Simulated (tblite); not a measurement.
# C2H2F3 (SMILES [CH2]C(F)(F)F): IPEA1-xTB (GB ε = 4.81, born kernel still, scan kind bond, scan relaxed yes)

We compute the energy along one coordinate of C2H2F3. The job is set up through an ASE script.

Program for the calculation: tblite 0.8.0.

9 further runs of the same task are left out: 2 that didn't finish, 7 set aside as unsound or not needed.

## (1) The structure to begin with

C2H2F3: 7 atoms, total charge 0, spin state doublet. SMILES: `[CH2]C(F)(F)F`. Geometry: relaxed at PBE0-D4/def2-TZVP.

Bond lengths: C1–C2 1.475 Å, C2–F3 1.348 Å, C2–F4 1.340 Å, C2–F5 1.340 Å, C1–H6 1.079 Å, C1–H7 1.079 Å. Angles: C1–C2–F3 112.0°, C1–C2–F4 111.7°, C1–C2–F5 111.7°, F3–C2–F4 106.7°, F3–C2–F5 106.7°, F4–C2–F5 107.7°, C2–C1–H6 119.0°, C2–C1–H7 119.0°, H6–C1–H7 121.5°.

## (2) The energy along one coordinate at IPEA1-xTB (GB ε = 4.81, born kernel still, scan kind bond, scan relaxed yes)

File start.xyz:

```xyz
7

C     -0.264300     0.823800     0.273900
C      0.195600    -0.510000    -0.157200
F     -0.758400    -1.177200    -0.836600
F      0.534300    -1.279100     0.886000
F      1.259800    -0.430000    -0.967200
H     -0.791300     0.918400     1.211200
H     -0.175800     1.654100    -0.410200
```

File script.py:

```python
"""IPEA1-xTB bond scan with ASE"""
import json
import numpy as np
from ase.io import read
from tblite.ase import TBLite
from ase.units import Debye
from ase.optimize import LBFGS
from ase.constraints import FixInternals
from ase.io import write

atoms = read("start.xyz")
start = atoms.get_positions()

atoms.calc = TBLite(
    method="IPEA1-xTB",
    charge=0,
    multiplicity=2,
    solvation=("gb", 4.81, "still"),
    verbosity=0,
)
ids, moving = [1, 3], [3]
values = np.linspace(1.07, 1.74, 6)
energies, frames = [], []
for val in values:
    atoms.set_constraint()
    atoms.set_distance(*ids, val, fix=0, indices=moving)
    atoms.set_constraint(FixInternals(bonds=[[val, ids]]))
    done = LBFGS(atoms, logfile=None).run(fmax=0.05, steps=100)
    energies.append(atoms.get_potential_energy())
    frames.append(atoms.copy())
    print(f"r = {val:.4f} angstrom  E = {energies[-1]:.6f} eV  converged {done}")
write("scan.xyz", frames)
energies = np.array(energies)
print("relative energies (eV):", np.round((energies - energies.min()), 3))
atoms.set_constraint()
json.dump(dict(energy=atoms.get_potential_energy(), forces=atoms.get_forces().tolist(), dipole=atoms.get_dipole_moment().tolist(), charges=atoms.get_charges().tolist(),
               symbols=atoms.get_chemical_symbols(), start=start.tolist(), final=atoms.positions.tolist(), scan_values=values.tolist(), scan_energies=energies.tolist(), frames=[a.positions.tolist() for a in frames]), open("results.json", "w"))
```

Launch:

```
python script.py
```

Output:

```text
r = 1.0700 angstrom  E = -598.162934 eV  converged True
r = 1.2040 angstrom  E = -600.071502 eV  converged True
r = 1.3380 angstrom  E = -600.485749 eV  converged True
r = 1.4720 angstrom  E = -600.421220 eV  converged True
r = 1.6060 angstrom  E = -600.223149 eV  converged True
r = 1.7400 angstrom  E = -599.991687 eV  converged True
relative energies (eV): [2.323 0.414 0.    0.065 0.263 0.494]
```

Wall time 1.8 s (1 thread of Intel Xeon Platinum 8259CL at 2.50GHz (Skylake/Cascade Lake), shared host).

The scan, from its lowest point:

| C2–F4 (Å) | energy (kJ/mol) |
| --- | --- |
| 1.070 | 224.1 |
| 1.204 | 40.0 |
| 1.338 | 0.0 |
| 1.472 | 6.2 |
| 1.606 | 25.3 |
| 1.740 | 47.7 |
